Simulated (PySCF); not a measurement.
Ground-state electric properties of a mixed set of molecules.

All values: CAM-B3LYP/def2-SVPD (PySCF) at PBE0-D3(BJ)/def2-SVP geometries, gas phase, one conformer each. Core orbitals are frozen in the response; Δα² is half the sum of the squared differences of the principal polarisabilities. Atoms past krypton carry effective core potentials.

Task: Rank by dipole moment, lowest first.
A. `[PH3+:1][BH2-:2][c:3]1[cH:4][cH:5][n:6][cH:7][cH:8]1` with P1–B2–C3–C4 89°
B. `[CH3:1][C@@H:2]([F:3])[C@@H:4]([CH3:5])[F:6]` with C1–C2–C4–C5 -169°
C. Te(CCH)2 (`C#C[Te]C#C`)

Result: C (0.10 D), B (2.60 D), A (5.68 D).

Task: Rank by HOMO energy, highest first.
A. `[PH3+][BH2-]C1=CC=NC=C1`
B. `[C@H]([C@@H](C)F)(C)F`
C. `[Cl][Cu]`
D. `C#C[Te]C#C`

Result: D (-7.52 eV), A (-8.41 eV), C (-8.78 eV), B (-10.68 eV).

Task: Rank by vertical ionisation energy (ΔSCF), highest first.
A. `C[C@H]([C@H](F)C)F`
B. `C#C[Te]C#C`
C. `[Cl][Cu]`

Result: A (11.61 eV), C (10.05 eV), B (8.39 eV).

All values together:

```json
{"SMILES": "[PH3+][BH2-]c1ccncc1", "formula": "C5H9BNP", "μ (D)": "5.68", "HOMO (eV)": "-8.41", "LUMO (eV)": "0.25", "α (Å³)": "15.85", "Δα (Å³)": "6.20", "electrons": "66", "α per electron (Å³)": "0.240", "ΔSCF removal energy (eV)": "–"}
{"SMILES": "C#C[Te]C#C", "formula": "C4H2Te", "μ (D)": "0.10", "HOMO (eV)": "-7.52", "LUMO (eV)": "-0.26", "α (Å³)": "12.29", "Δα (Å³)": "6.97", "electrons": "78", "α per electron (Å³)": "0.158", "ΔSCF removal energy (eV)": "8.39"}
{"SMILES": "C[C@@H](F)[C@@H](C)F", "formula": "C4H8F2", "μ (D)": "2.60", "HOMO (eV)": "-10.68", "LUMO (eV)": "1.16", "α (Å³)": "7.73", "Δα (Å³)": "1.34", "electrons": "50", "α per electron (Å³)": "0.155", "ΔSCF removal energy (eV)": "11.61"}
{"SMILES": "[Cl][Cu]", "formula": "CuCl", "μ (D)": "5.74", "HOMO (eV)": "-8.78", "LUMO (eV)": "-2.15", "α (Å³)": "5.23", "Δα (Å³)": "1.80", "electrons": "46", "α per electron (Å³)": "0.114", "ΔSCF removal energy (eV)": "10.05"}
```

Conformers: `[PH3+:1][BH2-:2][c:3]1[cH:4][cH:5][n:6][cH:7][cH:8]1` with P1–B2–C3–C4 89°; `[CH3:1][C@@H:2]([F:3])[C@@H:4]([CH3:5])[F:6]` with C1–C2–C4–C5 -169°.

A dash marks a removal energy that wasn't run or isn't settled.

Cost: 4 timed runs behind this (TDDFT CAM-B3LYP/def2-SVPD; inputs of 2 to 17 atoms) took 4.7 s to 1.8 min of wall time each, on one thread of Arm Neoverse V1 (where recorded). Some hosts were shared with other jobs.
